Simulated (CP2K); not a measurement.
# GFN2-xTB run of C3H5FO (SMILES CO/C=C/F)

What is the vertical electron affinity of C3H5FO at GFN2-xTB? The job is set up through an ASE script.

Program for the calculation: CP2K 2026.2.

4 further runs of the same task are left out: 2 that didn't finish, 2 set aside as unsound or not needed.

## Step 1: Starting point

The species is C3H5FO (10 atoms), meant as a singlet with charge 0. As SMILES, `CO/C=C/F`. The shape is that of a GFN2-xTB optimisation. This is one conformer, not always the lowest.

Bond lengths: C1–O2 1.410 Å, O2–C3 1.348 Å, C3–C4 1.325 Å, C4–F5 1.352 Å, C1–H6 1.088 Å, C1–H7 1.094 Å, C1–H8 1.094 Å, C3–H9 1.081 Å, C4–H10 1.077 Å. Some angles: C1–O2–C3 117.3°, O2–C3–C4 127.8°, C3–C4–F5 119.5°, O2–C1–H6 106.0°, O2–C1–H7 111.2°, O2–C1–H8 111.2°, O2–C3–H9 111.5°, C4–C3–H9 120.7°, C3–C4–H10 128.7°, F5–C4–H10 111.9°.

## Step 2: Energy and forces at GFN2-xTB

File molecule.xyz:

```xyz
10

C     -0.906710    -1.097860     0.236600
O     -0.801430     0.175090     0.832870
C      0.172490     0.989820     0.380630
C      1.060360     0.743220    -0.571920
F      1.971940     1.688400    -0.892680
H     -1.737320    -1.594750     0.734380
H     -1.117110    -1.016520    -0.834360
H      0.009140    -1.678640     0.380990
H      0.170940     1.937030     0.901830
H      1.177700    -0.145790    -1.168330
```

File run.py:

```python
import numpy as np
from ase.io import read
from ase.calculators.cp2k import CP2K

atoms = read("molecule.xyz")
atoms.set_cell([19.7, 19.6, 18.1])
atoms.center()
template = """
&FORCE_EVAL
 METHOD QUICKSTEP
 &DFT
  &QS
   METHOD XTB
   EPS_DEFAULT 1.0E-10
   &XTB
    GFN_TYPE TBLITE
    &TBLITE
     METHOD GFN2
    &END TBLITE
    CHECK_ATOMIC_CHARGES F
   &END XTB
  &END QS
  &POISSON
   PERIODIC NONE
   POISSON_SOLVER ANALYTIC
  &END POISSON
  &SCF
   SCF_GUESS ATOMIC
   EPS_SCF 1.0E-07
   MAX_SCF 150
   ADDED_MOS 4
   &DIAGONALIZATION
    ALGORITHM STANDARD
   &END DIAGONALIZATION
   &MIXING
    METHOD DIRECT_P_MIXING
    ALPHA 0.4
   &END MIXING
   &SMEAR ON
    METHOD FERMI_DIRAC
    ELECTRONIC_TEMPERATURE [K] 300
   &END SMEAR
  &END SCF
  &PRINT
   &MOMENTS
    PERIODIC F
    REFERENCE COM
    MAX_MOMENT 1
   &END MOMENTS
   &MO ON
    ENERGIES T
    OCCUPATION_NUMBERS T
    NDIGITS 6
    &EACH
     QS_SCF 0
    &END EACH
    ADD_LAST NUMERIC
   &END MO
   &HIRSHFELD OFF
   &END HIRSHFELD
  &END PRINT
 &END DFT
 &SUBSYS
 &END SUBSYS
&END FORCE_EVAL
"""
calculator = CP2K(command="cp2k.psmp -s", label="calc", inp=template, basis_set=None, basis_set_file=None, potential_file=None, pseudo_potential=None, xc=None, cutoff=None, max_scf=None, charge=None, uks=False,
            force_eval_method=None, print_level="LOW", poisson_solver=None, stress_tensor=False)
atoms.calc = calculator
e = atoms.get_potential_energy()
f = atoms.get_forces()
print(f"energy = {e:.6f} eV")
print("forces (eV/angstrom):")
for s, v in zip(atoms.get_chemical_symbols(), f):
    print(f"{s:2s} {v[0]:10.5f} {v[1]:10.5f} {v[2]:10.5f}")
```

Command:

```
$ OMP_NUM_THREADS=1 python run.py
```

Log:

```text
energy = -482.522955 eV
forces (eV/angstrom):
C    -0.01229   -0.00449   -0.01033
O     0.00823    0.01233   -0.00251
C    -0.00784    0.00764    0.01823
C     0.01314    0.00201   -0.01228
F    -0.00366    0.00544    0.00399
H     0.00532    0.00092    0.00005
H     0.00365    0.00091    0.00628
H     0.00144   -0.00295    0.00167
H    -0.00280   -0.01136   -0.00536
H    -0.00519   -0.01044    0.00026
```

calc.out:

```text
CP2K| version string:                                       CP2K version 2026.2
 CP2K| Input file name                                                  calc.inp

 GLOBAL| Basis set file name                                           BASIS_SET
 GLOBAL| Potential file name                                           POTENTIAL
 GLOBAL| Coordinate file name                                      __STD_INPUT__
 GLOBAL| Method name                                                        CP2K
 GLOBAL| Project name                                                       calc
 GLOBAL| Run type                                                   ENERGY_FORCE
 GLOBAL| FFT library                                                       FFTW3
 GLOBAL| Diagonalization library                                       ScaLAPACK
 GLOBAL| Global print level                                                  LOW
 GLOBAL| Total number of message passing processes                             1
 GLOBAL| Number of threads for this process                                    1
 GLOBAL| CPU model name                                 Intel(R) Xeon(R) 6975P-C

 GENERATE|  Preliminary Number of Bonds generated:                             0
 GENERATE|  Achieved consistency in connectivity generation.

[... 3 lines left out ...]
 *** WARNING in qs_kind_types.F:2330 :: Information provided in the input ***
[... 5 lines left out ...]
 *** WARNING in qs_kind_types.F:2330 :: Information provided in the input ***
[... 76 lines left out ...]
  *** SCF run converged in    14 steps ***
[... 2 lines left out ...]
  Repulsive potential energy:                                   0.16598236842393
[... 1 line left out ...]
  Self-consistent dispersion energy:                           -0.00427098813370
[... 2 lines left out ...]
  Electronic entropic energy:                                  -0.00000000000000
[... 2 lines left out ...]
  Total energy:                                               -17.73239307987532
[... 2 lines left out ...]
 TB_DIPOLE| Dipole type                                             non-periodic
[... 1 line left out ...]
 TB_DIPOLE| Moment [a.u.]          -0.54640736      -0.79265401       0.07047405
[... 1 line left out ...]
 TB_DIPOLE| Derivative [a.u.]       0.00000000       0.00000000       0.00000000
[... 39 lines left out ...]
 -------------------------------------------------------------------------------
```

Wall time 1.4 s (1 thread of Intel Xeon 6975P-C (Granite Rapids), shared host); peak memory 0.18 GiB.

## Step 3: The doublet anion

molecule.xyz is that of step 2.

File cp2k_ase.py:

```python
import numpy as np
from ase.io import read
from ase.calculators.cp2k import CP2K

atoms = read("molecule.xyz")
atoms.set_cell([19.7, 19.6, 18.1])
atoms.center()
template = """
&FORCE_EVAL
 METHOD QUICKSTEP
 &DFT
  CHARGE -1
  MULTIPLICITY 2
  LSD T
  &QS
   METHOD XTB
   EPS_DEFAULT 1.0E-10
   &XTB
    GFN_TYPE TBLITE
    &TBLITE
     METHOD GFN2
    &END TBLITE
    CHECK_ATOMIC_CHARGES F
   &END XTB
  &END QS
  &POISSON
   PERIODIC NONE
   POISSON_SOLVER ANALYTIC
  &END POISSON
  &SCF
   SCF_GUESS ATOMIC
   EPS_SCF 1.0E-07
   MAX_SCF 150
   ADDED_MOS 2
   &DIAGONALIZATION
    ALGORITHM STANDARD
   &END DIAGONALIZATION
   &MIXING
    METHOD DIRECT_P_MIXING
    ALPHA 0.4
   &END MIXING
  &END SCF
  &PRINT
   &MOMENTS
    PERIODIC F
    REFERENCE COM
    MAX_MOMENT 1
   &END MOMENTS
   &MO ON
    ENERGIES T
    OCCUPATION_NUMBERS T
    NDIGITS 6
    &EACH
     QS_SCF 0
    &END EACH
    ADD_LAST NUMERIC
   &END MO
   &HIRSHFELD OFF
   &END HIRSHFELD
  &END PRINT
 &END DFT
 &SUBSYS
 &END SUBSYS
&END FORCE_EVAL
"""
cp2k = CP2K(command="cp2k.psmp -s", label="molecule", inp=template, basis_set=None, basis_set_file=None, potential_file=None, pseudo_potential=None, xc=None, cutoff=None, max_scf=None, charge=None, uks=False,
            force_eval_method=None, print_level="LOW", poisson_solver=None, stress_tensor=False)
atoms.calc = cp2k
e = atoms.get_potential_energy()
f = atoms.get_forces()
print(f"energy = {e:.6f} eV")
print("forces (eV/angstrom):")
for s, v in zip(atoms.get_chemical_symbols(), f):
    print(f"{s:2s} {v[0]:10.5f} {v[1]:10.5f} {v[2]:10.5f}")
```

Command:

```
$ OMP_NUM_THREADS=1 python cp2k_ase.py
```

Log:

```text
energy = -484.152519 eV
forces (eV/angstrom):
C     0.09077    1.06247    0.48563
O    -3.49022   -3.27151    1.43043
C    -1.58072    3.84507    3.54498
C     2.97317   -3.11989   -4.44458
F     1.98061    1.99567   -0.72674
H    -0.13357   -0.13340    0.05510
H     0.03175   -0.06749   -0.22321
H     0.16985   -0.15410   -0.07461
H    -0.08471    0.06587    0.11776
H     0.04308   -0.22269   -0.16476
```

molecule.out:

```text
CP2K| version string:                                       CP2K version 2026.2
 CP2K| Input file name                                              molecule.inp

 GLOBAL| Basis set file name                                           BASIS_SET
 GLOBAL| Potential file name                                           POTENTIAL
 GLOBAL| Coordinate file name                                      __STD_INPUT__
 GLOBAL| Method name                                                        CP2K
 GLOBAL| Project name                                                   molecule
 GLOBAL| Run type                                                   ENERGY_FORCE
 GLOBAL| FFT library                                                       FFTW3
 GLOBAL| Diagonalization library                                       ScaLAPACK
 GLOBAL| Global print level                                                  LOW
 GLOBAL| Total number of message passing processes                             1
 GLOBAL| Number of threads for this process                                    1
 GLOBAL| CPU model name                                 Intel(R) Xeon(R) 6975P-C

 GENERATE|  Preliminary Number of Bonds generated:                             0
 GENERATE|  Achieved consistency in connectivity generation.

[... 3 lines left out ...]
 *** WARNING in qs_kind_types.F:2330 :: Information provided in the input ***
[... 5 lines left out ...]
 *** WARNING in qs_kind_types.F:2330 :: Information provided in the input ***
[... 84 lines left out ...]
  *** SCF run converged in    14 steps ***
[... 2 lines left out ...]
  Repulsive potential energy:                                   0.16598236842393
[... 1 line left out ...]
  Self-consistent dispersion energy:                           -0.00547312689037
[... 2 lines left out ...]
  Electronic entropic energy:                                  -0.00000021551984
[... 2 lines left out ...]
  Total energy:                                               -17.79227845824819
[... 2 lines left out ...]
 TB_DIPOLE| Dipole type                                             non-periodic
[... 1 line left out ...]
 TB_DIPOLE| Moment [a.u.]          -0.67604255      -0.93265864       0.11490630
[... 1 line left out ...]
 TB_DIPOLE| Derivative [a.u.]       0.00000000       0.00000000       0.00000000
[... 49 lines left out ...]
 -------------------------------------------------------------------------------
```

Wall time 1.4 s (1 thread of Intel Xeon 6975P-C (Granite Rapids), shared host); peak memory 0.19 GiB.

## Step 4: Outcome

At GFN2-xTB:

| quantity | value |
| --- | --- |
| singlet C3H5FO: total energy | -17.73239 Eh |
| singlet C3H5FO: dipole moment (from atomic charges alone) | 2.45 D |
| singlet C3H5FO: HOMO energy | -10.71 eV |
| singlet C3H5FO: LUMO energy | -5.68 eV |
| singlet C3H5FO: HOMO–LUMO gap | 5.03 eV |
| doublet anion: total energy | -17.79228 Eh |
| doublet anion: HOMO energy (highest over α and β) | 2.44 eV |
| doublet anion: LUMO energy (lowest over α and β) | 3.04 eV |
| vertical electron affinity (to the doublet anion) | 1.630 eV |

In words: At fixed nuclei the extra electron is bound by 1.63 eV (157 kJ/mol). A minimal valence basis can't be trusted even for the sign of an electron affinity. No empirical shift is applied, and without it xTB methods put this difference several eV too high. The dipole (singlet C3H5FO) comes from point charges on the atoms alone, without atomic dipoles, so it is partial. The HOMO (doublet anion) lies at positive energy, 2.44 eV: the electron is unbound at this level or held by a compact basis; values depend on the basis.
